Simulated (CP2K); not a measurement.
# GFN2-xTB run of C4H9N (1-methylazetidine)

What is the vertical electron affinity of C4H9N (1-methylazetidine) at GFN2-xTB? 

Program for the calculation: CP2K 2026.2.

2 further runs of the same task are left out: 1 that didn't finish, 1 set aside as unsound or not needed.

**1. The molecule**

C4H9N has 14 atoms, charge 0, and is taken as a singlet. As SMILES, `CN1CCC1`. The shape comes from a force field and isn't a relaxed structure.

Bond lengths: C1–N2 1.395 Å, N2–C3 1.474 Å, C3–C4 1.630 Å, N2–C5 1.483 Å, C4–C5 1.568 Å, C1–H6 1.123 Å, C1–H7 1.087 Å, C1–H8 1.127 Å, C3–H9 1.058 Å, C3–H10 1.085 Å, C4–H11 1.112 Å, C4–H12 1.035 Å, C5–H13 1.118 Å, C5–H14 1.133 Å. Some angles: C1–N2–C3 108.7°, C1–N2–C5 110.6°, C3–N2–C5 88.9°, N2–C3–C4 88.4°, C3–C4–C5 80.7°, N2–C5–C4 90.4°, N2–C1–H6 117.9°, N2–C1–H7 112.8°, N2–C1–H8 111.1°, N2–C3–H9 116.6°.

**2. The energy at GFN2-xTB**

Contents of molecule.inp:

```
&FORCE_EVAL
  METHOD QS
  &DFT
    CHARGE 0
    MULTIPLICITY 1
    &QS
      METHOD XTB
      EPS_DEFAULT 1.0E-10
      &XTB
        GFN_TYPE TBLITE
        &TBLITE
          METHOD GFN2
        &END TBLITE
        CHECK_ATOMIC_CHARGES F
      &END XTB
    &END QS
    &POISSON
      PERIODIC NONE
      POISSON_SOLVER ANALYTIC
    &END POISSON
    &SCF
      SCF_GUESS ATOMIC
      EPS_SCF 1.0E-07
      MAX_SCF 150
      ADDED_MOS 8
      &DIAGONALIZATION
        ALGORITHM STANDARD
      &END DIAGONALIZATION
      &MIXING
        METHOD DIRECT_P_MIXING
        ALPHA 0.4
      &END MIXING
    &END SCF
    &PRINT
      &MOMENTS
        PERIODIC F
        REFERENCE COM
        MAX_MOMENT 1
      &END MOMENTS
      &MO ON
        ENERGIES T
        OCCUPATION_NUMBERS T
        NDIGITS 6
        &EACH
          QS_SCF 0
        &END EACH
        ADD_LAST NUMERIC
      &END MO
      &HIRSHFELD OFF
      &END HIRSHFELD
    &END PRINT
  &END DFT
  &SUBSYS
    &CELL
      ABC [angstrom] 20.7 19.6 19.4
      PERIODIC NONE
    &END CELL
    &COORD
      UNIT bohr
      C     -2.9368234     0.9956967    -0.7150724
      N     -1.2368257    -0.4588255     0.6780337
      C      0.4561799    -1.7886258    -1.0898051
      C      2.8081330    -1.0809233     0.7677957
      C      0.9405167     1.0958522     1.5117809
      H     -2.1514532     2.2943165    -2.1971846
      H     -4.3688578    -0.1375721    -1.6544552
      H     -3.9909126     2.3549767     0.5417845
      H      0.7481426    -0.9242650    -2.8695491
      H      0.1562804    -3.8130894    -1.2241646
      H      2.9619567    -2.4948164     2.3145366
      H      4.5128550    -0.5775003    -0.0493219
      H      1.1975194     2.9003517     0.4440856
      H      0.8787226     1.5794331     3.5959598
    &END COORD
    &TOPOLOGY
      &CENTER_COORDINATES
      &END CENTER_COORDINATES
    &END TOPOLOGY
  &END SUBSYS
&END FORCE_EVAL

&GLOBAL
  PROJECT molecule
  RUN_TYPE ENERGY
  PRINT_LEVEL MEDIUM
&END GLOBAL
```

Launch:

```sh
$ OMP_NUM_THREADS=1 cp2k.psmp molecule.inp > molecule.out
```

Output:

```text
CP2K| version string:                                       CP2K version 2026.2
[...]
 GLOBAL| Method name                                                        CP2K
[...]
 GLOBAL| Run type                                                         ENERGY
[...]
                             - Atoms:                                         14
[...]
                             - Spherical basis functions:                     29
[...]
 Number of electrons:                                                         30
[...]
  *** SCF run converged in    12 steps ***
[...]
  Fermi energy:                                                -0.07535659322979
[...]
 TB_DIPOLE| Moment [Debye]          0.54511252      -0.02753822      -0.32523401
 TB_DIPOLE| Derivative [a.u.]       0.00000000       0.00000000       0.00000000
[...]
 ENERGY| Total FORCE_EVAL ( QS ) energy [hartree]            -16.029933937326827
[...]
```

Run time: 0.44 s. Hardware: 1 thread of Arm Neoverse N1, shared host; peak memory 0.14 GiB.

**3. The doublet anion at the same level**

Contents of calc.inp:

```
&GLOBAL
   PROJECT calc
   RUN_TYPE ENERGY
   PRINT_LEVEL MEDIUM
&END

&FORCE_EVAL
   METHOD QS
   &DFT
      CHARGE -1
      MULTIPLICITY 2
      SPIN_POLARIZED T
      # Quickstep
      &QS
         METHOD XTB
         EPS_DEFAULT 1.0E-10
         &XTB
            GFN_TYPE TBLITE
            &TBLITE
               METHOD GFN2
            &END
            CHECK_ATOMIC_CHARGES F
         &END
      &END
      &POISSON
         PERIODIC NONE
         POISSON_SOLVER ANALYTIC
      &END
      # SCF settings
      &SCF
         SCF_GUESS ATOMIC
         EPS_SCF 1.0E-07
         MAX_SCF 150
         ADDED_MOS 2
         &DIAGONALIZATION
            ALGORITHM STANDARD
         &END
         &MIXING
            METHOD DIRECT_P_MIXING
            ALPHA 0.4
         &END
      &END
      &PRINT
         &MOMENTS
            PERIODIC F
            REFERENCE COM
            MAX_MOMENT 1
         &END
         &MO ON
            ENERGIES T
            OCCUPATION_NUMBERS T
            NDIGITS 6
            &EACH
               QS_SCF 0
            &END
            ADD_LAST NUMERIC
         &END
         &HIRSHFELD OFF
         &END
      &END
   &END
   &SUBSYS
      # box in angstrom
      &CELL
         ABC [angstrom] 20.7 19.6 19.4
         PERIODIC NONE
      &END
      &COORD
         UNIT bohr
         C     -2.9368234     0.9956967    -0.7150724
         N     -1.2368257    -0.4588255     0.6780337
         C      0.4561799    -1.7886258    -1.0898051
         C      2.8081330    -1.0809233     0.7677957
         C      0.9405167     1.0958522     1.5117809
         H     -2.1514532     2.2943165    -2.1971846
         H     -4.3688578    -0.1375721    -1.6544552
         H     -3.9909126     2.3549767     0.5417845
         H      0.7481426    -0.9242650    -2.8695491
         H      0.1562804    -3.8130894    -1.2241646
         H      2.9619567    -2.4948164     2.3145366
         H      4.5128550    -0.5775003    -0.0493219
         H      1.1975194     2.9003517     0.4440856
         H      0.8787226     1.5794331     3.5959598
      &END
      &TOPOLOGY
         &CENTER_COORDINATES
         &END
      &END
   &END
&END
```

Launch:

```sh
$ OMP_NUM_THREADS=1 cp2k.psmp -i calc.inp > calc.out 2>&1
```

Output:

```text
CP2K| version string:                                       CP2K version 2026.2
[...]
 GLOBAL| Method name                                                        CP2K
[...]
 GLOBAL| Run type                                                         ENERGY
[...]
                             - Atoms:                                         14
[...]
                             - Spherical basis functions:                     29
[...]
 Number of electrons:                                                         16
[...]
  *** SCF run converged in    17 steps ***
[...]
  Fermi energy:                                                 0.21547627692722
[...]
 TB_DIPOLE| Moment [Debye]         -1.44155413       0.62331798      -0.23343228
 TB_DIPOLE| Derivative [a.u.]       0.00000000       0.00000000       0.00000000
[...]
 ENERGY| Total FORCE_EVAL ( QS ) energy [hartree]            -15.946008944012529
[...]
```

It took 0.53 s on 1 thread of Arm Neoverse N1, shared host; peak memory 0.14 GiB.

**4. Results**

Level: GFN2-xTB.

```
                                                quantity         value
                             singlet C4H9N: total energy  -16.02993 Eh
singlet C4H9N: dipole moment (from atomic charges alone)        0.64 D
                              singlet C4H9N: HOMO energy      -9.99 eV
                              singlet C4H9N: LUMO energy      -1.15 eV
                            singlet C4H9N: HOMO–LUMO gap       8.84 eV
                             doublet anion: total energy  -15.94601 Eh
       doublet anion: HOMO energy (highest over α and β)       5.64 eV
        doublet anion: LUMO energy (lowest over α and β)       6.09 eV
       vertical electron affinity (to the doublet anion)     -2.284 eV
```

The dipole (singlet C4H9N) comes from point charges on the atoms alone, without atomic dipoles, so it is partial. The HOMO (doublet anion) lies at positive energy, 5.64 eV: the electron is unbound at this level or held by a compact basis; values depend on the basis.
